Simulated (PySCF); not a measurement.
Constitutional and geometric isomers with formula C3H6O. Isolated molecules, 0 K electronic values unless said otherwise. One relaxed conformer stands for each flexible species; it need not be the lowest. Strings in code marks are SMILES.

The dipole moment from two functionals at the same geometries (B3LYP-D3(BJ)/def2-TZVP), both in PySCF: PBE-D3(BJ)/def2-TZVP and M06-2X/def2-TZVP. 

```tsv
species	PBE-D3(BJ)/def2-TZVP (D)
`CC(C)=O`	2.86
`C1COC1`	1.83
`C[C@@H]1CO1`	1.82
```

**Question.** What does M06-2X/def2-TZVP give for each?

**Answer.** 
- `CC(C)=O`: 3.04
- `C1COC1`: 2.01
- `C[C@@H]1CO1`: 2.04
Over these rows, drawn at random from the members with no instability flagged (it was tested for open shells, ions and some series alone), PBE minus M06-2X: mean -0.19 D, from -0.22 D to -0.18 D.
